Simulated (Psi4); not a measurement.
# UPBE/cc-pVDZ (sweep point 8) run of AlO (oxoaluminum)

Aim: the vertical electron affinity of AlO (oxoaluminum) at UPBE/cc-pVDZ (sweep point 8), from 2 runs. The job is set up through a Python script.

The results are computed with Psi4 1.11.

## (1) The structure to begin with

The species is AlO (2 atoms), meant as a doublet with charge 0. As SMILES, `[O]=[Al]`. The coordinates come from a PBE0-D4/def2-TZVP relaxation.

Bond lengths: O1–Al2 1.620 Å.

## (2) The energy at UPBE/cc-pVDZ (sweep point 8)

job.py

```python
import psi4

psi4.set_memory(1600000000)
psi4.set_num_threads(1)
psi4.set_output_file('run.log', False)

geom = psi4.geometry("""
0 2
O      0.000000     0.000000    -0.024920
Al     0.000000     0.000000     1.594970
symmetry c1
""")

psi4.set_options({
    'reference': 'uks',
    'puream': True,
    'scf_type': 'pk',
    'dft_radial_points': 99,
    'dft_spherical_points': 590,
    'maxiter': 100,
})

result = psi4.energy('pbe/cc-pVDZ')
print(f'total energy {result:.8f} hartree = {result * 27.211386:.5f} eV')
for k, v in sorted(psi4.core.scalar_variables().items()):
    print(f'{k:45s} {v:18.10f}')
```

Run with:

```
python job.py
```

run.log:

```text
[...]
  Running in c1 symmetry.
[...]
  Nuclear repulsion =   33.974177203192809
[...]
  Multiplicity = 2
[...]
  Nalpha       = 11
  Nbeta        = 10
[...]
    Number of basis functions: 32
[...]
   @UKS iter   1:  -316.91030304105601   -5.36781e-03   3.12825e-02 DIIS/ADIIS
[...]
   @UKS iter  12:  -317.39971610363256   -7.26516e-10   3.54319e-07 DIIS
[...]
   @S^2 Observed:                7.541435683E-01
[...]
    Orbital Energies [Eh]
    ---------------------
    Alpha Occupied:
       1A    -55.425502     2A    -18.739087     3A     -3.965584
       4A     -2.568908     5A     -2.568908     6A     -2.568402
       7A     -0.808544     8A     -0.327865     9A     -0.243710
      10A     -0.243710    11A     -0.239148
    Alpha Virtual:
      12A     -0.075742    13A     -0.075742    14A      0.007691
      15A      0.134927    16A      0.186982    17A      0.186982
      18A      0.222279    19A      0.222279    20A      0.240357
      21A      0.299001    22A      0.299001    23A      0.526687
      24A      0.999094    25A      1.017361    26A      1.017361
[...]
  @UKS Final Energy:  -317.39971610363256
   => Energetics <=
    Nuclear Repulsion Energy =             33.9741772031928093
    One-Electron Energy =                -508.5009076355445927
    Two-Electron Energy =                 184.1007742682641037
    DFT Exchange-Correlation Energy =     -26.9737599395448804
    Empirical Dispersion Energy =           0.0000000000000000
    VV10 Nonlocal Energy =                  0.0000000000000000
    Total Energy =                       -317.3997161036325565
[...]
 Multipole Moments:
 ------------------------------------------------------------------------------------
     Multipole            Electronic (a.u.)      Nuclear  (a.u.)        Total (a.u.)
 ------------------------------------------------------------------------------------
 L = 1.  Multiply by 2.5417464519 to convert [e a0] to [Debye]
 Dipole X            :          0.0000000            0.0000000            0.0000000
 Dipole Y            :          0.0000000            0.0000000            0.0000000
 Dipole Z            :          1.9768596           -0.5640171            1.4128425
 Magnitude           :                                                    1.4128425
[...]
```

On the terminal:

```text
total energy -317.39971610 hartree = -8636.88619 eV
CURRENT ENERGY                                   -317.3997161036
CURRENT REFERENCE ENERGY                         -317.3997161036
DD SOLVATION ENERGY                                 0.0000000000
DFT FUNCTIONAL TOTAL ENERGY                      -317.3997161036
DFT TOTAL ENERGY                                 -317.3997161036
DFT VV10 ENERGY                                     0.0000000000
DFT XC ENERGY                                     -26.9737599395
GRID ELECTRONS ALPHA                               11.0000000192
GRID ELECTRONS BETA                                10.0000000099
GRID ELECTRONS TOTAL                               21.0000000291
NUCLEAR REPULSION ENERGY                           33.9741772032
ONE-ELECTRON ENERGY                              -508.5009076355
PCM POLARIZATION ENERGY                             0.0000000000
PE ENERGY                                           0.0000000000
SCF ITERATION ENERGY                             -317.3997161036
SCF ITERATIONS                                     12.0000000000
SCF TOTAL ENERGY                                 -317.3997161036
TWO-ELECTRON ENERGY                               184.1007742683
XC GRID RADIAL POINTS                              99.0000000000
XC GRID SPHERICAL POINTS                          590.0000000000
XC GRID TOTAL POINTS                           111374.0000000000
```

It took 8.4 s on 1 thread of Intel Xeon at 2.70GHz, shared host; peak memory 0.4 GiB.

## (3) The singlet anion

job.py

```python
import psi4

psi4.set_memory('1600 MB')
psi4.set_num_threads(1)
psi4.set_output_file('alo.out', False)

molecule = psi4.geometry("""
-1 1
O      0.000000     0.000000    -0.024920
Al     0.000000     0.000000     1.594970
symmetry c1
""")

psi4.set_options({
    'basis': 'cc-pVDZ',
    'reference': 'rks',
    'puream': True,
    'scf_type': 'pk',
    'dft_radial_points': 99,
    'dft_spherical_points': 590,
})

e, wfn = psi4.energy('PBE', return_wfn=True)
print(f'total energy {e:.8f} hartree = {e * 27.211386:.5f} eV')
```

Run with:

```
python job.py
```

alo.out:

```text
[...]
  Running in c1 symmetry.
[...]
  Nuclear repulsion =   33.974177203192809
[...]
  Multiplicity = 1
[...]
  Nalpha       = 11
  Nbeta        = 11
[...]
    Number of basis functions: 32
[...]
   @RKS iter   1:  -316.97483209987286   -6.98969e-02   3.23931e-02 DIIS/ADIIS
[...]
   @RKS iter   9:  -317.47480678447965   -3.79793e-07   2.89610e-07 DIIS
[...]
    Orbital Energies [Eh]
    ---------------------
    Doubly Occupied:
       1A    -55.120067     2A    -18.463426     3A     -3.665124
       4A     -2.269618     5A     -2.269618     6A     -2.264533
       7A     -0.534508     8A     -0.049386     9A      0.007889
      10A      0.007889    11A      0.039415
[...]
  @RKS Final Energy:  -317.47480678447965
   => Energetics <=
    Nuclear Repulsion Energy =             33.9741772031928093
    One-Electron Energy =                -514.3920151988168072
    Two-Electron Energy =                 190.1509243650524468
    DFT Exchange-Correlation Energy =     -27.2078931539080919
    Empirical Dispersion Energy =           0.0000000000000000
    VV10 Nonlocal Energy =                  0.0000000000000000
    Total Energy =                       -317.4748067844796537
[...]
 Multipole Moments:
 ------------------------------------------------------------------------------------
     Multipole            Electronic (a.u.)      Nuclear  (a.u.)        Total (a.u.)
 ------------------------------------------------------------------------------------
 L = 1.  Multiply by 2.5417464519 to convert [e a0] to [Debye]
 Dipole X            :          0.0000000            0.0000000            0.0000000
 Dipole Y            :         -0.0000000            0.0000000           -0.0000000
 Dipole Z            :          0.5825866           -0.5640171            0.0185695
 Magnitude           :                                                    0.0185695
[...]
```

The script printed:

```text
total energy -317.47480678 hartree = -8638.92951 eV
```

Run time: 6 s. Hardware: 1 thread of Intel Xeon at 2.70GHz, shared host; peak memory 0.39 GiB.

## (4) Outcome

Level: UPBE/cc-pVDZ (sweep point 8).

| quantity | value |
| --- | --- |
| doublet AlO: total energy | -317.39972 Eh |
| doublet AlO: dipole moment | 3.59 D |
| doublet AlO: HOMO energy (highest over α and β) | -6.42 eV |
| doublet AlO: LUMO energy (lowest over α and β) | -5.15 eV |
| doublet AlO: ⟨S²⟩ | 0.754 |
| singlet anion: total energy | -317.47481 Eh |
| singlet anion: HOMO energy | 1.07 eV |
| singlet anion: LUMO energy | 4.30 eV |
| singlet anion: HOMO–LUMO gap (to an unbound level, set by the basis) | 3.23 eV |
| vertical electron affinity (to the singlet anion) | 2.043 eV |

In words: At fixed nuclei the extra electron is bound by 2.04 eV (47 kcal/mol). The HOMO (singlet anion) lies at positive energy, 1.07 eV, as semi-local functionals often give for anions; only total energies tell whether the electron is bound.
